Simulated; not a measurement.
Born–Oppenheimer molecular dynamics of H3N (4 atoms, charge 0, multiplicity 1). It starts from a relaxed structure.

Method: RKS B3LYP-D4/def2-SVP.

```json
{
 "ensemble": "NVT, Nosé–Hoover chain",
 "time step": "1 fs",
 "steps asked": "166",
 "set temperature": "300 K",
 "thermostat": "time constant 20 fs, chain length 5",
 "masses": "H 3.016 u",
 "seed": "113972"
}
```

First frame:

```xyz
4
Properties=species:S:1:pos:R:3
N -0.076 0.271 0.120
H 0.491 -0.308 0.744
H -0.883 -0.309 -0.122
H 0.468 0.346 -0.743
```

(1) What does the run give?

(2) What happens to the structure?

(3) How do temperature and energy run in time?

Results:

(1) The run went to its last step.

- steps done: 166
- time covered: 166 fs
- mean temperature over the second half: 164 K
- spread of the potential energy over the second half: 7.3 meV per atom
- mean potential energy of the second half above the start: 10.7 meV per atom

The conserved energy stayed within 0.98 meV per atom of its start (net change 0.17 meV per atom), so the integration is sound. The mean temperature of the second half is 45 % below the set value. A run of 0.17 ps of so small a system gives no equilibrium averages.

(2) The same pairs are bonded in the first frame and the last. Pairs count as bonded within 1.25 times the sum of covalent radii (0.12 Å more for H–H). This is one draw of velocities; another would differ in detail.

(3) 
```json
{"time (fs)": "0.0", "T (K)": "300", "potential energy less start (eV)": "0.000", "conserved less start (meV/atom)": "0.00"}
{"time (fs)": "13.0", "T (K)": "118", "potential energy less start (eV)": "0.054", "conserved less start (meV/atom)": "0.37"}
{"time (fs)": "26.0", "T (K)": "115", "potential energy less start (eV)": "0.099", "conserved less start (meV/atom)": "0.62"}
{"time (fs)": "39.0", "T (K)": "285", "potential energy less start (eV)": "0.129", "conserved less start (meV/atom)": "0.71"}
{"time (fs)": "52.0", "T (K)": "641", "potential energy less start (eV)": "0.050", "conserved less start (meV/atom)": "0.37"}
{"time (fs)": "65.0", "T (K)": "561", "potential energy less start (eV)": "0.059", "conserved less start (meV/atom)": "0.61"}
{"time (fs)": "78.0", "T (K)": "155", "potential energy less start (eV)": "0.134", "conserved less start (meV/atom)": "0.90"}
{"time (fs)": "91.0", "T (K)": "172", "potential energy less start (eV)": "0.098", "conserved less start (meV/atom)": "0.51"}
{"time (fs)": "104.0", "T (K)": "282", "potential energy less start (eV)": "0.045", "conserved less start (meV/atom)": "0.18"}
{"time (fs)": "117.0", "T (K)": "222", "potential energy less start (eV)": "0.038", "conserved less start (meV/atom)": "0.47"}
{"time (fs)": "130.0", "T (K)": "135", "potential energy less start (eV)": "0.029", "conserved less start (meV/atom)": "0.25"}
{"time (fs)": "143.0", "T (K)": "70", "potential energy less start (eV)": "0.027", "conserved less start (meV/atom)": "0.18"}
{"time (fs)": "156.0", "T (K)": "58", "potential energy less start (eV)": "0.028", "conserved less start (meV/atom)": "0.17"}
```

The run took 32 s on 1 thread of Arm Neoverse V2, with other jobs on the host, peak memory 0.07 GiB.
